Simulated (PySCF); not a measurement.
Spectra and structures to be paired. Method: TDDFT B3LYP/def2-SVPD, vertical, gas phase, core orbitals frozen in the response (PySCF). Geometries: GFN2-xTB; one conformer of each isolated species. Triplets are in the Tamm–Dancoff approximation. Ions are computed without counter-ions or solvent.

A. `FCOC(=O)C(C)(F)F` (C4H5F3O2)
B. `CCC1=C[PH2+]1` ([C4H8P]+)
C. `[H]/N=C\c1cncc(F)c1` (C6H5FN2)
D. `F` (HF)

Lowest singlet levels (six at most, fewer where fewer were computed) with oscillator strengths:

1. 5.58 eV (f 0.003); 7.50 eV (f 0.002); 7.86 eV (f 0.010); 8.01 eV (f 0.046); 8.21 eV (f 0.066); 8.66 eV (f 0.001); T1 5.04 eV
2. 9.88 eV (f 0.059 summed over 2 states); 13.77 eV (f 0.142); 13.96 eV (f 0.000); 13.98 eV (f 0.000 summed over 2 states); 14.06 eV (f 0.052 summed over 2 states); T1 9.37 eV
3. 4.01 eV (f 0.000); 4.58 eV (f 0.003); 4.80 eV (f 0.002); 4.94 eV (f 0.105); 5.38 eV (f 0.090); 5.51 eV (f 0.000); T1 3.51 eV
4. 5.91 eV (f 0.001); 6.53 eV (f 0.004); 6.70 eV (f 0.033); 6.98 eV (f 0.051); 7.06 eV (f 0.097); 7.15 eV (f 0.122); T1 4.90 eV

Question: Match each spectrum to its molecule.

Answer: 1 = A, 2 = D, 3 = C, 4 = B.
- A: S1 at 5.58 eV, HOMO→LUMO (97%); S1 has the pattern of n→π* at C=O; HOMO -8.73 and LUMO -1.39 eV.
- B: S1 at 5.91 eV, HOMO→LUMO (96%); Löwdin shares by element: HOMO carbon 70% (atoms not listed hold the other 30%); LUMO phosphorus 41%, hydrogen 20% or more, carbon 20% or more (atoms not listed hold the other 18%); HOMO -13.61 and LUMO -6.47 eV.
- C: S1 at 4.01 eV, HOMO→LUMO (98%); Löwdin shares by element: HOMO nitrogen 61%, carbon 16% or more (atoms not listed hold the other 23%); LUMO carbon 44% or more, nitrogen 19% or more (atoms not listed hold the other 37%); HOMO -7.51 and LUMO -2.30 eV; point group Cs, 2 of its 6 listed states under f = 0.0005.
- D: S1 at 9.88 eV, HOMO-1/HOMO→LUMO (100%); Löwdin shares by element: HOMO (one of a set within 0.03 eV) fluorine 94%, hydrogen 6%; LUMO fluorine 53%, hydrogen 47%; HOMO -11.58 and LUMO -0.06 eV; point group C∞v, 3 of its 8 listed states under f = 0.0005.

A slash joins orbitals within 0.01 eV of each other, whose weights are summed (≥ marks a lower bound).

Run times: 4 timed runs behind this (TDDFT B3LYP/def2-SVPD; inputs of 2 to 14 atoms) took 0.5 to 53 s of wall time each, on one thread (processor not recorded).
